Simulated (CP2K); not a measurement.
**CHClF2 (SMILES FC(F)Cl) at GFN2-xTB**

Aim: the vertical ionisation energy of CHClF2 at GFN2-xTB, from 2 runs. 

The results are computed with CP2K 2026.2.

8 further runs of the same task are left out: 6 that didn't finish, 2 set aside as unsound or not needed.

### 1 Starting point

CHClF2: 5 atoms, total charge 0, spin state singlet. SMILES: `FC(F)Cl`. Geometry: relaxed at PBE0-D4/def2-TZVP.

Bond lengths: F1–C2 1.334 Å, C2–F3 1.334 Å, C2–Cl4 1.763 Å, C2–H5 1.090 Å. Angles: F1–C2–F3 108.3°, F1–C2–Cl4 109.7°, F3–C2–Cl4 109.7°, F1–C2–H5 110.0°, F3–C2–H5 110.0°, Cl4–C2–H5 109.0°.

### 2 A single-point energy at GFN2-xTB

File run.inp:

```
&FORCE_EVAL
  METHOD QUICKSTEP
  &DFT
    CHARGE 0
    MULTIPLICITY 1
    &QS
      METHOD XTB
      EPS_DEFAULT 1.0E-10
      &XTB
        GFN_TYPE TBLITE
        &TBLITE
          METHOD GFN2
        &END TBLITE
        CHECK_ATOMIC_CHARGES F
      &END XTB
    &END QS
    &POISSON
      PERIODIC NONE
      POISSON_SOLVER ANALYTIC
    &END POISSON
    &SCF
      SCF_GUESS ATOMIC
      EPS_SCF 1.0E-06
      MAX_SCF 150
      ADDED_MOS 4
      &DIAGONALIZATION
        ALGORITHM STANDARD
      &END DIAGONALIZATION
      &MIXING
        METHOD DIRECT_P_MIXING
        ALPHA 0.4
      &END MIXING
    &END SCF
    &PRINT
      &MOMENTS
        PERIODIC F
        REFERENCE COM
        MAX_MOMENT 1
      &END MOMENTS
      &MO ON
        ENERGIES T
        OCCUPATION_NUMBERS T
        NDIGITS 6
        &EACH
          QS_SCF 0
        &END EACH
        ADD_LAST NUMERIC
      &END MO
      &HIRSHFELD OFF
      &END HIRSHFELD
    &END PRINT
  &END DFT
  &SUBSYS
    &CELL
      ABC [angstrom] 14.4 13.8 14
      PERIODIC NONE
    &END CELL
    &COORD
      F      0.038900    -0.568100     1.222300
      C      0.109400     0.023600     0.028300
      F      0.844200    -0.745900    -0.776900
      Cl    -1.511000     0.208900    -0.640800
      H      0.568600     1.007800     0.125800
    &END COORD
    &TOPOLOGY
      &CENTER_COORDINATES
      &END CENTER_COORDINATES
    &END TOPOLOGY
  &END SUBSYS
&END FORCE_EVAL

&GLOBAL
  PROJECT run
  RUN_TYPE ENERGY
  PRINT_LEVEL MEDIUM
&END GLOBAL
```

Started as:

```sh
$ OMP_NUM_THREADS=1 cp2k.psmp run.inp > run.out
```

What it wrote:

```text
CP2K| version string:                                       CP2K version 2026.2
[...]
 GLOBAL| Method name                                                        CP2K
[...]
 GLOBAL| Run type                                                         ENERGY
[...]
                             - Atoms:                                          5
[...]
                             - Spherical basis functions:                     22
[...]
 Number of electrons:                                                         26
[...]
  *** SCF run converged in    15 steps ***
[...]
  Fermi energy:                                                -0.23477304164552
[...]
 TB_DIPOLE| Moment [Debye]          0.57214049       1.52450995       0.09435351
 TB_DIPOLE| Derivative [a.u.]       0.00000000       0.00000000       0.00000000
[...]
 ENERGY| Total FORCE_EVAL ( QS ) energy [hartree]            -16.652969597711749
[...]
```

Run time: 0.28 s. Hardware: 1 thread of Arm Neoverse V1, shared host.

### 3 The doublet cation, same level

File calc.inp:

```
&FORCE_EVAL
 METHOD Quickstep
 &DFT
  CHARGE 1
  MULTIPLICITY 2
  UKS T
  # Quickstep
  &QS
   METHOD XTB
   EPS_DEFAULT 1.0E-10
   &XTB
    GFN_TYPE TBLITE
    &TBLITE
     METHOD GFN2
    &END
    CHECK_ATOMIC_CHARGES F
   &END
  &END
  &POISSON
   PERIODIC NONE
   POISSON_SOLVER ANALYTIC
  &END
  &SCF
   SCF_GUESS ATOMIC
   EPS_SCF 1.0E-06
   MAX_SCF 150
   ADDED_MOS 4
   &DIAGONALIZATION
    ALGORITHM STANDARD
   &END
   &MIXING
    METHOD DIRECT_P_MIXING
    ALPHA 0.4
   &END
   &SMEAR ON
    METHOD FERMI_DIRAC
    ELECTRONIC_TEMPERATURE [K] 300
    FIXED_MAGNETIC_MOMENT 1.0
   &END
  &END
  &PRINT
   &MOMENTS
    PERIODIC F
    REFERENCE COM
    MAX_MOMENT 1
   &END
   &MO ON
    ENERGIES T
    OCCUPATION_NUMBERS T
    NDIGITS 6
    &EACH
     QS_SCF 0
    &END
    ADD_LAST NUMERIC
   &END
   &HIRSHFELD OFF
   &END
  &END
 &END
 # atoms, cell and kinds
 &SUBSYS
  # box in angstrom
  &CELL
   ABC 14.4 13.8 14
   PERIODIC NONE
  &END
  &COORD
   F      0.038900    -0.568100     1.222300
   C      0.109400     0.023600     0.028300
   F      0.844200    -0.745900    -0.776900
   Cl    -1.511000     0.208900    -0.640800
   H      0.568600     1.007800     0.125800
  &END
  &TOPOLOGY
   &CENTER_COORDINATES
   &END
  &END
 &END
&END
&GLOBAL
 PROJECT_NAME calc
 RUN_TYPE ENERGY
 PRINT_LEVEL MEDIUM
&END
```

Started as:

```sh
$ OMP_NUM_THREADS=1 cp2k.psmp -i calc.inp -o calc.out
```

What it wrote:

```text
CP2K| version string:                                       CP2K version 2026.2
[...]
 GLOBAL| Method name                                                        CP2K
[...]
 GLOBAL| Run type                                                         ENERGY
[...]
                             - Atoms:                                          5
[...]
                             - Spherical basis functions:                     22
[...]
 Number of electrons:                                                         13
[...]
  *** SCF run converged in    19 steps ***
[...]
  Fermi energy:                                                -0.63407699238867
[...]
 TB_DIPOLE| Moment [Debye]         -0.37406761       2.98432786      -0.41644755
 TB_DIPOLE| Derivative [a.u.]       0.00000000       0.00000000       0.00000000
[...]
 ENERGY| Total FORCE_EVAL ( QS ) energy [hartree]            -16.043339222792866
[...]
```

It took 0.32 s on 1 thread of Arm Neoverse V1, shared host.

### 4 Summary of results

At GFN2-xTB:

| quantity | value |
| --- | --- |
| singlet CHClF2: total energy | -16.65297 Eh |
| singlet CHClF2: dipole moment (from atomic charges alone) | 1.63 D |
| singlet CHClF2: HOMO energy | -12.65 eV |
| singlet CHClF2: LUMO energy | -5.49 eV |
| singlet CHClF2: HOMO–LUMO gap | 7.16 eV |
| singlet CHClF2: dispersion energy | -5.01 kJ/mol |
| doublet cation: total energy | -16.04334 Eh |
| doublet cation: HOMO energy (highest over α and β) | -20.60 eV |
| doublet cation: LUMO energy (lowest over α and β) | -20.38 eV |
| doublet cation: dispersion energy | -4.22 kJ/mol |
| vertical ionisation energy (to the doublet cation) | 16.589 eV |

What this shows: Removing an electron at fixed nuclei costs 16.59 eV (383 kcal/mol). No empirical shift is applied, and without it xTB methods put this difference several eV too high. The dipole (singlet CHClF2) comes from point charges on the atoms alone, without atomic dipoles, so it is partial.
